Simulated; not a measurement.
Input for the program: R-wB97X-V/def2-TZVPPD on SiH4 (SMILES [SiH4]) with ghost functions, monomers drawn apart or pushed together. Files ending in .json are basis or fitting sets from the Basis Set Exchange.

Input:
```yaml
crystal:
  periodic: [false, false, false]
  atoms:
    - {symbol: Si, position_ang: [0.14233455, 0.04488763, -0.03849590]}
    - {symbol: H, position_ang: [1.28925140, -0.85688103, 0.19584535]}
    - {symbol: H, position_ang: [0.23097372, 1.21991516, 0.85687301]}
    - {symbol: H, position_ang: [-1.12633037, -0.67199949, 0.21983356]}
    - {symbol: H, position_ang: [0.15633337, 0.50878878, -1.44607821]}
basis:
  gaussian:
    orbitals: def2-TZVPPD.json
    ghost_atoms:
      - {symbol: C, position_ang: [-2.01172309, 0.22531785, 3.91495026]}
      - {symbol: I, position_ang: [-0.36282883, -1.08008799, 4.38686895]}
      - {symbol: H, position_ang: [-2.59402025, -0.25966385, 3.14029247]}
      - {symbol: H, position_ang: [-2.58834537, 0.36082695, 4.82246764]}
      - {symbol: H, position_ang: [-1.59090798, 1.16085444, 3.56551536]}
hamiltonian:
  xc: {name: wB97X-V}
scf: {lower_state_search: off}
```

The head of its log:

```
WARN dft: RAYON_NUM_THREADS=2 ignored (pool sized by the plan → 2); use --threads N
Functional definition: wB97X-V
these checks for a lower state are left out or cut short: stability, starts, cluster_reference, orbital_swaps, neighbouring_geometries, increment
integrals: 0.26 GiB planned
1201 factors; their error is unknown
integrals: 0.29 GiB planned
367 factors; integrals over basis functions are off by at most 3.4e-5 eV
mean field: 1.78 GiB planned
mean field evaluation 1: about -7941.1997 eV, gradient 5.9e0 eV
mean field evaluation 2: about -7941.3617 eV, gradient 1.4e0 eV
```

Task: What total energy does the run end on?

Result: -291.8405 hartree.
